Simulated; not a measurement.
Molecule: sum formula H₃BNO (charge 0, doublet). It need not be the lowest isomer of its formula. SMILES: N[B]O
Coordinates optimised at B3LYP-D3(BJ)/def2-TZVP:
```xyz
6

N     -1.1987    -0.0602    -0.0307
B      0.0683     0.2387     0.4729
O      1.2733     0.0016    -0.0924
H     -2.0408     0.1587     0.4711
H     -1.3644    -0.5115    -0.9221
H      1.2688    -0.4316    -0.9596
```
Charge 0, spin multiplicity 2.


Wanted: enthalpy of formation at 298 K (from the atomisation energy, B3LYP-D3(BJ)/def2-TZVP harmonic zero-point and thermal terms from the program, and the atoms' enthalpies of formation in the G2/97 table, which holds older values for B and Si; no spin-orbit terms, and no core term in the frozen-core levels), in kcal/mol. Valence correlation only, unless marked. UHF or UKS for open shells. Spin-orbit coupling is left out. No relativistic terms. The coupled-cluster limit lacks core correlation, which all-electron functionals hold. CBS marks a two-point X^-3 extrapolation of the correlation energy; Hartree-Fock from the larger set (for Q and 5 zeta extrapolated as (X+1)exp(-9√X)).

```json
[
 {"level": "PBE/def2-TZVPD", "program": "unnamed code", "enthalpy of formation at 298 K (kcal/mol)": "-62.3"},
 {"level": "PBE-D4/def2-TZVPD", "program": "unnamed code + dftd4", "enthalpy of formation at 298 K (kcal/mol)": "-63.8"},
 {"level": "B3LYP-D3(BJ)/def2-TZVPD", "program": "unnamed code + dftd3", "enthalpy of formation at 298 K (kcal/mol)": "-49.7"},
 {"level": "r2SCAN0-D4/def2-TZVPD", "program": "unnamed code + dftd4", "enthalpy of formation at 298 K (kcal/mol)": "-37.3"},
 {"level": "RPA@PBE/cc-pVQZ", "program": "unnamed code", "enthalpy of formation at 298 K (kcal/mol)": "-14.0"},
 {"level": "SCS-MP2/6-31G", "program": "unnamed code", "enthalpy of formation at 298 K (kcal/mol)": "50.8"},
 {"level": "SCS-MP2/cc-pVTZ", "program": "unnamed code", "enthalpy of formation at 298 K (kcal/mol)": "-37.0"}
]
```

Q: Estimate the value at CCSD(T)/CBS(cc-pVQZ,cc-pV5Z) as computed with an electronic-structure code.

A: -43.0 kcal/mol, so SCS-MP2/cc-pVTZ differs from it by 6.0 kcal/mol.
